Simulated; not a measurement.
# Nudged elastic band run: CH$_{6}$N$_{2}$

Input:

```yaml
crystal:
  periodic: [false, false, false]
  atoms:
    - { symbol: "N", position_ang: [-0.695441, 0.648386, -0.925523] }
    - { symbol: C, position_ang: [0.450743, 0.156484, -0.214185] }
    - { symbol: "N", position_ang: [0.1342, -0.858184, 0.773039] }
    - { symbol: H, position_ang: [-1.230101, -0.119956, -1.291423] }
    - { symbol: H, position_ang: [-1.304765, 1.170829, -0.320968] }
    - { symbol: H, position_ang: [0.968901, 1.024206, 0.212739] }
    - { symbol: H, position_ang: [1.137485, -0.292447, -0.933826] }
    - { symbol: H, position_ang: [0.963639, -1.31165, 1.113433] }
    - { symbol: H, position_ang: [-0.336161, -0.463968, 1.569613] }
basis:
  gaussian: { orbitals: def2-SVP }
hamiltonian:
  xc: hf
neb:
  order_check: false
  images: 5
  f_tol: 0.05
  max_iterations: 60
  optimiser: lbfgs
  climbing: true
  final_atoms:
    - { symbol: "N", position_ang: [-0.8455861, 0.31663651, -0.89547393] }
    - { symbol: C, position_ang: [0.37917599, 0.1257994, -0.15487765] }
    - { symbol: "N", position_ang: [0.26380526, -1.01124716, 0.72631916] }
    - { symbol: H, position_ang: [-1.60616582, 0.55223366, -0.28171175] }
    - { symbol: H, position_ang: [-0.75154359, 1.07585886, -1.54608241] }
    - { symbol: H, position_ang: [0.6821146, 1.03984821, 0.38720963] }
    - { symbol: H, position_ang: [1.1745963, -0.08563564, -0.87154742] }
    - { symbol: H, position_ang: [1.15374713, -1.24115694, 1.12973017] }
    - { symbol: H, position_ang: [-0.36164377, -0.81863691, 1.4893332] }
  initial_path:
    images:
      - { positions_ang: [[-0.695441, 0.648386, -0.925523], [0.450743, 0.156484, -0.214185], [0.1342, -0.858184, 0.773039], [-1.230101, -0.119956, -1.291423], [-1.304765, 1.170829, -0.320968], [0.968901, 1.024206, 0.212739], [1.137485, -0.292447, -0.933826], [0.963639, -1.31165, 1.113433], [-0.336161, -0.463968, 1.569613]] }
      - { positions_ang: [[-0.69355559, 0.57120393, -0.92297562], [0.45708344, 0.1581593, -0.22342217], [0.11754902, -0.88403079, 0.71216271], [-1.28030208, -0.13320702, -1.04814911], [-1.21105249, 1.24171689, -0.46149289], [0.9195606, 1.02989768, 0.25363093], [1.1856638, -0.23415139, -0.93596058], [0.97418423, -1.29548241, 1.09280446], [-0.38063093, -0.50040618, 1.51630127]] }
      - { positions_ang: [[-0.69167017, 0.49402186, -0.92042824], [0.46342388, 0.15983459, -0.23265934], [0.10089803, -0.90987758, 0.65128642], [-1.33050316, -0.14645805, -0.80487523], [-1.11733998, 1.31260477, -0.60201778], [0.87022021, 1.03558936, 0.29452287], [1.2338426, -0.17585577, -0.93809516], [0.98472946, -1.27931482, 1.07217592], [-0.42510087, -0.53684436, 1.46298954]] }
      - { positions_ang: [[-0.68978476, 0.4168398, -0.91788085], [0.46976432, 0.16150989, -0.2418965], [0.08424705, -0.93572438, 0.59041013], [-1.38070424, -0.15970907, -0.56160134], [-1.02362747, 1.38349266, -0.74254267], [0.82087981, 1.04128104, 0.3354148], [1.28202141, -0.11756016, -0.94022975], [0.99527469, -1.26314723, 1.05154738], [-0.4695708, -0.57328254, 1.4096778]] }
      - { positions_ang: [[-0.74171854, 0.3834387, -0.91041188], [0.43956821, 0.14960639, -0.21289022], [0.14409978, -0.96089864, 0.63571314], [-1.4558581, 0.07760517, -0.46830481], [-0.93293284, 1.28094806, -1.01038925], [0.77462474, 1.04080343, 0.35267975], [1.24621304, -0.10691865, -0.91733564], [1.04809884, -1.25581714, 1.07760831], [-0.43359512, -0.65506733, 1.4362296]] }
      - { positions_ang: [[-0.79365232, 0.3500376, -0.9029429], [0.4093721, 0.1377029, -0.18388393], [0.20395252, -0.9860729, 0.68101615], [-1.53101196, 0.31491941, -0.37500828], [-0.84223822, 1.17840346, -1.27823583], [0.72836967, 1.04032582, 0.36994469], [1.21040467, -0.09627715, -0.89444153], [1.10092298, -1.24848704, 1.10366924], [-0.39761945, -0.73685212, 1.4627814]] }
      - { positions_ang: [[-0.8455861, 0.31663651, -0.89547393], [0.37917599, 0.1257994, -0.15487765], [0.26380526, -1.01124716, 0.72631916], [-1.60616582, 0.55223366, -0.28171175], [-0.75154359, 1.07585886, -1.54608241], [0.6821146, 1.03984821, 0.38720963], [1.1745963, -0.08563564, -0.87154742], [1.15374713, -1.24115694, 1.12973017], [-0.36164377, -0.81863691, 1.4893332]] }
```

Command:

```bash
$ dft run input.yaml --threads 1 --pin off --max-ram 2048MiB --backend cpu --events-out ev --progress --plain --runs-dir out
```

Output, in part (warnings, iteration lines, the closing report on the highest movable image, with atoms numbered from 0):

```
NEB end point (image 0): max|allowed force component| = 1.079e-2 eV/Å (the criterion of neb.relax_end_points is 1.000e-2)
NEB end point (image 6): max|allowed force component| = 4.816e-3 eV/Å (the criterion of neb.relax_end_points is 1.000e-2)
NEB iter   1: max|band force component| = 6.132e0 eV/Å  barrier→ = 1.0544 eV  barrier← = 0.8520 eV  Δτ_max = 0.1120 Å  (178 SCF iters)
NEB iter   2: max|band force component| = 6.055e0 eV/Å  barrier→ = 0.6132 eV  barrier← = 0.4107 eV  Δτ_max = 0.0442 Å  (138 SCF iters)
NEB iter   3: max|band force component| = 2.286e0 eV/Å  barrier→ = 0.3598 eV  barrier← = 0.1574 eV  Δτ_max = 0.0292 Å  (110 SCF iters)
NEB iter   4: max|band force component| = 6.018e-1 eV/Å  barrier→ = 0.3233 eV  barrier← = 0.1208 eV  Δτ_max = 0.0148 Å  (108 SCF iters)
NEB iter   5: max|band force component| = 5.783e-1 eV/Å  barrier→ = 0.2901 eV  barrier← = 0.0877 eV  Δτ_max = 0.0483 Å  (109 SCF iters)
NEB iter   6: max|band force component| = 8.759e-1 eV/Å  barrier→ = 0.2471 eV  barrier← = 0.0446 eV  Δτ_max = 0.0146 Å  (107 SCF iters)
NEB iter   7: max|band force component| = 7.396e-1 eV/Å  barrier→ = 0.2385 eV  barrier← = 0.0361 eV  Δτ_max = 0.0046 Å  (106 SCF iters)
NEB iter   8: max|band force component| = 3.093e-1 eV/Å  barrier→ = 0.2339 eV  barrier← = 0.0314 eV  CI = image 4  Δτ_max = 0.0055 Å  (111 SCF iters)
NEB iter   9: max|band force component| = 2.397e-1 eV/Å  barrier→ = 0.2317 eV  barrier← = 0.0293 eV  CI = image 4  Δτ_max = 0.0173 Å  (114 SCF iters)
NEB iter  10: max|band force component| = 3.111e-1 eV/Å  barrier→ = 0.2283 eV  barrier← = 0.0259 eV  CI = image 4  Δτ_max = 0.0053 Å  (109 SCF iters)
NEB iter  11: max|band force component| = 2.903e-1 eV/Å  barrier→ = 0.2271 eV  barrier← = 0.0247 eV  CI = image 4  Δτ_max = 0.0024 Å  (111 SCF iters)
NEB iter  12: max|band force component| = 1.857e-1 eV/Å  barrier→ = 0.2263 eV  barrier← = 0.0238 eV  CI = image 4  Δτ_max = 0.0268 Å  (102 SCF iters)
NEB iter  13: max|band force component| = 2.875e-1 eV/Å  barrier→ = 0.2225 eV  barrier← = 0.0201 eV  CI = image 4  Δτ_max = 0.0049 Å  (109 SCF iters)
NEB iter  14: max|band force component| = 2.706e-1 eV/Å  barrier→ = 0.2217 eV  barrier← = 0.0193 eV  CI = image 4  Δτ_max = 0.0015 Å  (112 SCF iters)
NEB iter  15: max|band force component| = 1.206e-1 eV/Å  barrier→ = 0.2212 eV  barrier← = 0.0187 eV  CI = image 4  Δτ_max = 0.0042 Å  (108 SCF iters)
NEB iter  16: max|band force component| = 1.187e-1 eV/Å  barrier→ = 0.2205 eV  barrier← = 0.0181 eV  CI = image 4  Δτ_max = 0.0084 Å  (114 SCF iters)
NEB iter  17: max|band force component| = 2.023e-1 eV/Å  barrier→ = 0.2200 eV  barrier← = 0.0175 eV  CI = image 4  Δτ_max = 0.0031 Å  (113 SCF iters)
NEB iter  18: max|band force component| = 1.880e-1 eV/Å  barrier→ = 0.2195 eV  barrier← = 0.0170 eV  CI = image 4  Δτ_max = 0.0010 Å  (113 SCF iters)
NEB iter  19: max|band force component| = 9.307e-2 eV/Å  barrier→ = 0.2192 eV  barrier← = 0.0168 eV  CI = image 4  Δτ_max = 0.0057 Å  (89 SCF iters)
NEB iter  20: max|band force component| = 9.884e-2 eV/Å  barrier→ = 0.2187 eV  barrier← = 0.0162 eV  CI = image 4  Δτ_max = 0.0015 Å  (114 SCF iters)
NEB iter  21: max|band force component| = 9.564e-2 eV/Å  barrier→ = 0.2185 eV  barrier← = 0.0160 eV  CI = image 4  Δτ_max = 0.0018 Å  (109 SCF iters)
NEB iter  22: max|band force component| = 1.089e-1 eV/Å  barrier→ = 0.2183 eV  barrier← = 0.0158 eV  CI = image 4  Δτ_max = 0.0016 Å  (90 SCF iters)
NEB iter  23: max|band force component| = 7.703e-2 eV/Å  barrier→ = 0.2181 eV  barrier← = 0.0157 eV  CI = image 4  Δτ_max = 0.0015 Å  (102 SCF iters)
NEB iter  24: max|band force component| = 9.052e-2 eV/Å  barrier→ = 0.2180 eV  barrier← = 0.0155 eV  CI = image 4  Δτ_max = 0.0014 Å  (80 SCF iters)
NEB iter  25: max|band force component| = 8.613e-2 eV/Å  barrier→ = 0.2179 eV  barrier← = 0.0154 eV  CI = image 4  Δτ_max = 0.0014 Å  (102 SCF iters)
NEB iter  26: max|band force component| = 9.752e-2 eV/Å  barrier→ = 0.2178 eV  barrier← = 0.0153 eV  CI = image 4  Δτ_max = 0.0015 Å  (79 SCF iters)
NEB iter  27: max|band force component| = 7.151e-2 eV/Å  barrier→ = 0.2176 eV  barrier← = 0.0152 eV  CI = image 4  Δτ_max = 0.0014 Å  (101 SCF iters)
NEB iter  28: max|band force component| = 8.464e-2 eV/Å  barrier→ = 0.2175 eV  barrier← = 0.0151 eV  CI = image 4  Δτ_max = 0.0013 Å  (79 SCF iters)
NEB iter  29: max|band force component| = 7.794e-2 eV/Å  barrier→ = 0.2174 eV  barrier← = 0.0150 eV  CI = image 4  Δτ_max = 0.0013 Å  (101 SCF iters)
NEB iter  30: max|band force component| = 8.808e-2 eV/Å  barrier→ = 0.2173 eV  barrier← = 0.0149 eV  CI = image 4  Δτ_max = 0.0013 Å  (79 SCF iters)
NEB iter  31: max|band force component| = 6.698e-2 eV/Å  barrier→ = 0.2172 eV  barrier← = 0.0148 eV  CI = image 4  Δτ_max = 0.0013 Å  (101 SCF iters)
NEB iter  32: max|band force component| = 7.989e-2 eV/Å  barrier→ = 0.2171 eV  barrier← = 0.0147 eV  CI = image 4  Δτ_max = 0.0012 Å  (78 SCF iters)
NEB iter  33: max|band force component| = 7.113e-2 eV/Å  barrier→ = 0.2170 eV  barrier← = 0.0146 eV  CI = image 4  Δτ_max = 0.0012 Å  (101 SCF iters)
NEB iter  34: max|band force component| = 8.027e-2 eV/Å  barrier→ = 0.2169 eV  barrier← = 0.0145 eV  CI = image 4  Δτ_max = 0.0012 Å  (79 SCF iters)
NEB iter  35: max|band force component| = 6.322e-2 eV/Å  barrier→ = 0.2169 eV  barrier← = 0.0144 eV  CI = image 4  Δτ_max = 0.0012 Å  (101 SCF iters)
NEB iter  36: max|band force component| = 7.602e-2 eV/Å  barrier→ = 0.2168 eV  barrier← = 0.0143 eV  CI = image 4  Δτ_max = 0.0011 Å  (78 SCF iters)
NEB iter  37: max|band force component| = 6.550e-2 eV/Å  barrier→ = 0.2167 eV  barrier← = 0.0142 eV  CI = image 4  Δτ_max = 0.0011 Å  (101 SCF iters)
NEB iter  38: max|band force component| = 7.380e-2 eV/Å  barrier→ = 0.2166 eV  barrier← = 0.0142 eV  CI = image 4  Δτ_max = 0.0011 Å  (79 SCF iters)
NEB iter  39: max|band force component| = 6.011e-2 eV/Å  barrier→ = 0.2165 eV  barrier← = 0.0141 eV  CI = image 4  Δτ_max = 0.0011 Å  (100 SCF iters)
NEB iter  40: max|band force component| = 7.284e-2 eV/Å  barrier→ = 0.2165 eV  barrier← = 0.0140 eV  CI = image 4  Δτ_max = 0.0011 Å  (78 SCF iters)
NEB iter  41: max|band force component| = 6.086e-2 eV/Å  barrier→ = 0.2164 eV  barrier← = 0.0139 eV  CI = image 4  Δτ_max = 0.0010 Å  (101 SCF iters)
NEB iter  42: max|band force component| = 6.842e-2 eV/Å  barrier→ = 0.2163 eV  barrier← = 0.0139 eV  CI = image 4  Δτ_max = 0.0010 Å  (78 SCF iters)
NEB iter  43: max|band force component| = 5.751e-2 eV/Å  barrier→ = 0.2163 eV  barrier← = 0.0138 eV  CI = image 4  Δτ_max = 0.0010 Å  (100 SCF iters)
NEB iter  44: max|band force component| = 7.021e-2 eV/Å  barrier→ = 0.2162 eV  barrier← = 0.0138 eV  CI = image 4  Δτ_max = 0.0011 Å  (78 SCF iters)
NEB iter  45: max|band force component| = 5.701e-2 eV/Å  barrier→ = 0.2161 eV  barrier← = 0.0137 eV  CI = image 4  Δτ_max = 0.0009 Å  (95 SCF iters)
NEB iter  46: max|band force component| = 6.392e-2 eV/Å  barrier→ = 0.2161 eV  barrier← = 0.0136 eV  CI = image 4  Δτ_max = 0.0010 Å  (78 SCF iters)
NEB iter  47: max|band force component| = 5.532e-2 eV/Å  barrier→ = 0.2160 eV  barrier← = 0.0136 eV  CI = image 4  Δτ_max = 0.0010 Å  (94 SCF iters)
NEB iter  48: max|band force component| = 6.803e-2 eV/Å  barrier→ = 0.2160 eV  barrier← = 0.0135 eV  CI = image 4  Δτ_max = 0.0010 Å  (78 SCF iters)
NEB iter  49: max|band force component| = 5.381e-2 eV/Å  barrier→ = 0.2159 eV  barrier← = 0.0134 eV  CI = image 4  Δτ_max = 0.0009 Å  (95 SCF iters)
NEB iter  50: max|band force component| = 6.013e-2 eV/Å  barrier→ = 0.2159 eV  barrier← = 0.0134 eV  CI = image 4  Δτ_max = 0.0009 Å  (77 SCF iters)
NEB iter  51: max|band force component| = 5.346e-2 eV/Å  barrier→ = 0.2158 eV  barrier← = 0.0133 eV  CI = image 4  Δτ_max = 0.0009 Å  (94 SCF iters)
NEB iter  52: max|band force component| = 6.619e-2 eV/Å  barrier→ = 0.2157 eV  barrier← = 0.0133 eV  CI = image 4  Δτ_max = 0.0010 Å  (78 SCF iters)
NEB iter  53: max|band force component| = 5.114e-2 eV/Å  barrier→ = 0.2157 eV  barrier← = 0.0132 eV  CI = image 4  Δτ_max = 0.0008 Å  (95 SCF iters)
NEB iter  54: max|band force component| = 5.692e-2 eV/Å  barrier→ = 0.2156 eV  barrier← = 0.0132 eV  CI = image 4  Δτ_max = 0.0009 Å  (77 SCF iters)
NEB iter  55: max|band force component| = 5.186e-2 eV/Å  barrier→ = 0.2156 eV  barrier← = 0.0131 eV  CI = image 4  Δτ_max = 0.0009 Å  (93 SCF iters)
NEB iter  56: max|band force component| = 6.461e-2 eV/Å  barrier→ = 0.2155 eV  barrier← = 0.0131 eV  CI = image 4  Δτ_max = 0.0010 Å  (78 SCF iters)
NEB iter  57: max|band force component| = 4.888e-2 eV/Å  barrier→ = 0.2155 eV  barrier← = 0.0130 eV  CI = image 4  Δτ_max = 0.0000 Å  (237 SCF iters)
Total energy: -4085.15369283 eV, -150.1266291950 hartree
Atom 0 at    -0.768575     0.417338    -0.955827 Å, force    -0.015828    -0.030278     0.005390 eV/Å
Atom 1 at     0.432102     0.149385    -0.191005 Å, force     0.005698     0.007929     0.000101 eV/Å
Atom 2 at     0.208115    -0.962999     0.700215 Å, force    -0.025769     0.011781     0.013519 eV/Å
Atom 3 at    -1.576798     0.036529    -0.499729 Å, force     0.014515    -0.012235    -0.042597 eV/Å
Atom 4 at    -0.917254     1.397806    -1.097099 Å, force    -0.005481     0.033133     0.005451 eV/Å
Atom 5 at     0.768092     1.054584     0.340519 Å, force    -0.006568     0.002724     0.000750 eV/Å
Atom 6 at     1.245268    -0.127701    -0.866788 Å, force    -0.000434    -0.004293     0.014434 eV/Å
Atom 7 at     1.069771    -1.313710     1.075772 Å, force     0.001124    -0.025876    -0.024878 eV/Å
Atom 8 at    -0.372221    -0.697532     1.476840 Å, force     0.032743     0.017116     0.027828 eV/Å
Dipole moment:     0.082422     0.305309     0.438832 e Å
```

It converged. The order of the stationary point at the top wasn't checked.

Final band (atoms are numbered from 1 in the order of the input):

```json
{"image": "0", "path coordinate (Å)": "0.00", "energy (kcal/mol)": "0.0", "dihedral H4–N1–C2–H6 (°)": "-177"}
{"image": "1", "path coordinate (Å)": "0.35", "energy (kcal/mol)": "0.7", "dihedral H4–N1–C2–H6 (°)": "-160"}
{"image": "2", "path coordinate (Å)": "0.70", "energy (kcal/mol)": "2.4", "dihedral H4–N1–C2–H6 (°)": "-143"}
{"image": "3", "path coordinate (Å)": "1.06", "energy (kcal/mol)": "4.1", "dihedral H4–N1–C2–H6 (°)": "-124"}
{"image": "4", "path coordinate (Å)": "1.42", "energy (kcal/mol)": "5.0", "dihedral H4–N1–C2–H6 (°)": "-104"}
{"image": "5", "path coordinate (Å)": "1.84", "energy (kcal/mol)": "4.9", "dihedral H4–N1–C2–H6 (°)": "-82"}
{"image": "6", "path coordinate (Å)": "2.25", "energy (kcal/mol)": "4.7", "dihedral H4–N1–C2–H6 (°)": "-61"}
```

Time of the run: 3.4 min on 1 thread of Arm Neoverse V1, on a shared host, peak memory 0.14 GiB.
